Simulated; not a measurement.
Stretching the Li1–F2 bond in LiF (multiplicity 1 held). Energies count from the point at 1.562 Å.


R- and RO- levels are restricted; in cc, def2 and unpolarised 6-31G sets they are followed outwards from rest.

Frozen-core correlation.

The values were computed with Gaussian orbitals. Values without a source in brackets are computed.

Energies in kJ/mol.

```
R (Å)  R-HF/aug-cc-pVDZ  R-CCSD/aug-cc-pVDZ  R-CCSD(T)/aug-cc-pVDZ  R-CCSDT/aug-cc-pVDZ  R-CCSDT(Q)/aug-cc-pVDZ
-----  ----------------  ------------------  ---------------------  -------------------  ----------------------
1.249               154                 169                    170                  171                     171
1.405                30                  38                     38                   38                      38
1.562                 0                   0                      0                    0                       0
1.718                12                   7                      6                    6                       6
1.874                44                  33                     31                   31                      31
2.108               101                  85                     83                   82                      82
2.342               159                 140                    137                  136                     136
2.733               244                 222                    218                  217                     217
3.123               312                 290                    285                  284                     283
3.592               374                 353                    348                  347                     347
4.216               435                 415                    411                  410                     409
4.997               489                 470                    467                  466                     465
6.247               545                 528                    525                  524                     521
```

Doubts at one or more of the structures used: a restricted determinant that unrestricted orbitals would lower (R-HF/aug-cc-pVDZ, R-CCSD/aug-cc-pVDZ, R-CCSD(T)/aug-cc-pVDZ, R-CCSDT/aug-cc-pVDZ, R-CCSDT(Q)/aug-cc-pVDZ); T1 above 0.05 (R-CCSD/aug-cc-pVDZ, R-CCSD(T)/aug-cc-pVDZ, R-CCSDT/aug-cc-pVDZ, R-CCSDT(Q)/aug-cc-pVDZ).
